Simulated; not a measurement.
Atom: Ge, charge 0, multiplicity 3.

Property: electron affinity (to the quartet state of charge -1; a negative value means that the extra electron is unbound and the number depends on the basis; each state is the SCF solution reached for its spin), in eV. Valence correlation only, unless marked. Open shells are spin-unrestricted. No spin-orbit coupling. The frozen core is the preceding noble-gas configuration, with the filled d and f shells of earlier blocks. No relativistic terms. Anions need diffuse functions: aug- sets have them; def2-D sets add few. CBS marks a two-point X^-3 extrapolation of the correlation energy; Hartree-Fock from the larger set.

```
level                                 program  electron affinity (eV)
------------------------------------  -------  ----------------------
SVWN5/def2-TZVPD                      unnamed                       ?
wB97X-V/def2-TZVPD                    unnamed                    0.76
B2PLYP/def2-TZVPD                     unnamed                    0.80
SCS-MP2/aug-cc-pVTZ                   unnamed                    1.18
SCS-MP2/def2-QZVPPD                   unnamed                    1.09
CCSD/def2-SVPD                        unnamed                       ?
CCSD/aug-cc-pVTZ                      unnamed                    1.31
CCSD/def2-TZVPPD                      unnamed                    0.93
CCSD/def2-QZVPPD                      unnamed                       ?
CCSD(T)/CBS(aug-cc-pVTZ,aug-cc-pVQZ)  unnamed                       ?
```

Question: Fill in the missing entries.

Answer: 
- SVWN5/def2-TZVPD, electron affinity (eV): 1.05
- CCSD/def2-SVPD, electron affinity (eV): 0.81
- CCSD/def2-QZVPPD, electron affinity (eV): 1.21
- CCSD(T)/CBS(aug-cc-pVTZ,aug-cc-pVQZ), electron affinity (eV): 1.39

The program is a code for electronic structure.
